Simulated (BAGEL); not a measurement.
**NH3 (ammonia): FCI/3-21G (density fitting with cc-pvqz-jkfit)**

What is the energy change on altering one bond length of NH3 (ammonia) at FCI/3-21G (density fitting with cc-pvqz-jkfit)? 

Program for the calculation: BAGEL 1.2.2.

4 further runs of the same task are left out: 4 set aside as unsound or not needed.

**1. The system as given**

The species is NH3 (4 atoms), meant as a singlet with charge 0. SMILES: `N`. The coordinates come from a PBE0-D4/def2-TZVP relaxation.

Bond lengths: N1–H2 1.013 Å, N1–H3 1.013 Å, N1–H4 1.013 Å. Angles: H2–N1–H3 107.1°, H2–N1–H4 107.1°, H3–N1–H4 107.1°.

**2. A single-point energy at FCI/3-21G (density fitting with cc-pvqz-jkfit)**

Input file calc.json:

```json
{ "bagel" : [

{
  "title" : "molecule",
  "basis" : "3-21g",
  "df_basis" : "cc-pvqz-jkfit",
  "angstrom" : true,
  "geometry" : [
    { "atom" : "N", "xyz" : [   -0.069910,    0.249470,    0.110930 ] },
    { "atom" : "H", "xyz" : [    0.490470,   -0.301820,    0.749180 ] },
    { "atom" : "H", "xyz" : [   -0.887480,   -0.301940,   -0.118910 ] },
    { "atom" : "H", "xyz" : [    0.466920,    0.354280,   -0.741200 ] }
  ]
},
{
  "title" : "hf"
},
{
  "title" : "fci",
  "nstate" : 1,
  "ncore" : 1
}

]}
```

Run with:

```bash
$ BAGEL_NUM_THREADS=1 BAGEL calc.json > calc.out
```

Output:

```text
* using 1 threads per process

  ===============================================================
  ===============================================================

  *** Geometry ***

  { "atom" : "N", "xyz" : [     -0.132111,      0.471430,      0.209627 ] },
  { "atom" : "H", "xyz" : [      0.926854,     -0.570357,      1.415745 ] },
  { "atom" : "H", "xyz" : [     -1.677094,     -0.570584,     -0.224707 ] },
  { "atom" : "H", "xyz" : [      0.882351,      0.669492,     -1.400665 ] },

  Number of auxiliary basis functions:      259

  Since a DF basis is specified, we compute 2- and 3-index integrals:
    o Being stored without compression. Storage requirement is 0.000 GB

  Number of basis functions:       15
  Number of electrons      :       10

    * METHOD: MOLECULE                             0.04

  *** RHF ***

  === Nuclear Repulsion ===
    11.9495390114

      * DIIS with orbital gradients will be used.

  === RHF iteration (3-21g) ===
      0        -55.79938663          0.06872212           0.00
      1        -55.85745628          0.02884787           0.00
      2        -55.87045659          0.00279363           0.00
      3        -55.87067443          0.00037842           0.00
      4        -55.87068520          0.00007880           0.00
      5        -55.87068577          0.00001477           0.00
      6        -55.87068579          0.00000154           0.00
      7        -55.87068579          0.00000013           0.00
      8        -55.87068579          0.00000003           0.00
      9        -55.87068579          0.00000000           0.00
    * SCF iteration converged.

    * Permanent dipole moment:
           (   -0.210069,     0.749659,     0.333341) a.u.

    * METHOD: HF                                   0.03

  ---------------------------
        FCI calculation
  ---------------------------

  Performs exactly the same way as Knowles & Handy 1984 CPL

  o alpha-beta strings
      length:          2002
  o size of the space
      determinant space:  1002001
      spin-adapted space: 273273

  o single displacement lists (alpha)
      length:         44044
  o single displacement lists (beta)
      length:         44044
 Constructing space of all determinants that can formed by removing 1 electron from 4 alpha and 4 beta electrons.

 Space is made up of 4 determinants.
  o forming links

     guess   0:   closed 1111..........       open ..............

  === FCI iteration ===

      0  0       -55.87068579     6.33e-04      1.16
      1  0       -55.98549575     2.25e-04      1.15
      2  0       -55.99594293     7.20e-05      1.16
      3  0       -55.99693795     2.11e-05      1.17
      4  0       -55.99702342     5.93e-06      1.18
      5  0       -55.99703102     2.08e-06      1.17
      6  0       -55.99703197     7.26e-07      1.19
      7  0       -55.99703210     3.14e-07      1.20
      8  0       -55.99703212     1.22e-07      1.19
      9  0       -55.99703213     3.95e-08      1.18
     10  0       -55.99703213     1.43e-08      1.19
     11  0       -55.99703213     4.77e-09      1.19
     12  0       -55.99703213     1.45e-09      1.18
     13  0       -55.99703213     4.95e-10      1.19
     14  0       -55.99703213     1.66e-10      1.19
     15  0 *     -55.99703213     5.09e-11      1.04

     * ci vector, state   0, <S^2> = -0.0000
       2222..........    -0.9762738243

    * METHOD: FCI                                 19.26

  ===============================================================
```

It took 20 s on 1 thread of Arm Neoverse V1, shared host; peak memory 0.73 GiB.

**3. The distorted shape at the same level**

Input file fci.json:

```json
{ "bagel" : [

{
  "title" : "molecule",
  "basis" : "3-21g",
  "df_basis" : "cc-pvqz-jkfit",
  "angstrom" : true,
  "geometry" : [
    { "atom" : "N", "xyz" : [      -0.338349,       0.197060,       0.537033 ] },
    { "atom" : "H", "xyz" : [       0.222031,      -0.354230,       1.175283 ] },
    { "atom" : "H", "xyz" : [      -1.155919,      -0.354350,       0.307193 ] },
    { "atom" : "H", "xyz" : [       0.466920,       0.354280,      -0.741200 ] }
  ]
},

{
  "title" : "hf"
},

{
  "title" : "fci",
  "nstate" : 1,
  "ncore" : 1
}

]}
```

Run with:

```bash
$ BAGEL_NUM_THREADS=1 BAGEL fci.json > fci.out
```

Output:

```text
* using 1 threads per process

  ===============================================================
  ===============================================================

  *** Geometry ***

  { "atom" : "N", "xyz" : [     -0.639387,      0.372389,      1.014845 ] },
  { "atom" : "H", "xyz" : [      0.419578,     -0.669398,      2.220963 ] },
  { "atom" : "H", "xyz" : [     -2.184370,     -0.669624,      0.580511 ] },
  { "atom" : "H", "xyz" : [      0.882351,      0.669492,     -1.400665 ] },

  Number of auxiliary basis functions:      259

  Since a DF basis is specified, we compute 2- and 3-index integrals:
    o Being stored without compression. Storage requirement is 0.000 GB

  Number of basis functions:       15
  Number of electrons      :       10

    * METHOD: MOLECULE                             0.04

  *** RHF ***

  === Nuclear Repulsion ===
    10.5944755536

      * DIIS with orbital gradients will be used.

  === RHF iteration (3-21g) ===
      0        -55.68597830          0.07359139           0.00
      1        -55.75177732          0.04083738           0.00
      2        -55.77842938          0.00369511           0.00
      3        -55.77905697          0.00067766           0.00
      4        -55.77908830          0.00013677           0.00
      5        -55.77909007          0.00005695           0.00
      6        -55.77909043          0.00001534           0.00
      7        -55.77909046          0.00000588           0.00
      8        -55.77909046          0.00000203           0.00
      9        -55.77909046          0.00000037           0.00
     10        -55.77909046          0.00000009           0.00
     11        -55.77909046          0.00000003           0.00
     12        -55.77909046          0.00000001           0.00
     13        -55.77909046          0.00000001           0.00
    * SCF iteration converged.

    * Permanent dipole moment:
           (   -0.109192,     0.797175,     0.173209) a.u.

    * METHOD: HF                                   0.03

  ---------------------------
        FCI calculation
  ---------------------------

  Performs exactly the same way as Knowles & Handy 1984 CPL

  o alpha-beta strings
      length:          2002
  o size of the space
      determinant space:  1002001
      spin-adapted space: 273273

  o single displacement lists (alpha)
      length:         44044
  o single displacement lists (beta)
      length:         44044
 Constructing space of all determinants that can formed by removing 1 electron from 4 alpha and 4 beta electrons.

 Space is made up of 4 determinants.
  o forming links

     guess   0:   closed 1111..........       open ..............

  === FCI iteration ===

      0  0       -55.77909046     6.26e-04      1.18
      1  0       -55.90762119     2.66e-04      1.18
      2  0       -55.92500894     1.01e-04      1.18
      3  0       -55.92734880     3.69e-05      1.20
      4  0       -55.92767318     1.40e-05      1.19
      5  0       -55.92773325     7.01e-06      1.20
      6  0       -55.92774979     3.90e-06      1.21
      7  0       -55.92775513     2.30e-06      1.23
      8  0       -55.92775645     1.00e-06      1.24
      9  0       -55.92775667     3.47e-07      1.21
     10  0       -55.92775670     1.31e-07      1.23
     11  0       -55.92775670     5.22e-08      1.22
     12  0       -55.92775670     2.09e-08      1.20
     13  0       -55.92775670     8.03e-09      1.21
     14  0       -55.92775670     2.92e-09      1.21
     15  0       -55.92775670     1.07e-09      1.19
     16  0       -55.92775670     3.79e-10      1.21
     17  0       -55.92775670     1.37e-10      1.21
     18  0 *     -55.92775670     5.15e-11      1.06

     * ci vector, state   0, <S^2> = -0.0000
       2222..........    -0.9557806631
       22.22.........     0.1077647917
       222.2.........     0.0877735905
       22ab2.........    -0.0795444801
       22ba2.........    -0.0795444801

    * METHOD: FCI                                 23.32

  ===============================================================
```

Run time: 24 s. Hardware: 1 thread of Arm Neoverse V1, shared host; peak memory 0.78 GiB.

**4. Results**

Level: FCI/3-21G (density fitting with cc-pvqz-jkfit), 1 core orbital frozen.

| quantity | value |
| --- | --- |
| first shape: total energy | -55.99703 Eh |
| distorted shape: total energy | -55.92776 Eh |
| energy change with the N1–H4 bond stretched from 1.013 to 1.519 Å | 1.885 eV |

**Reading.** With the N1–H4 bond stretched from 1.013 to 1.519 Å the energy rises by 1.89 eV (182 kJ/mol). The first shape isn't relaxed at this level, so the change isn't measured from a minimum.
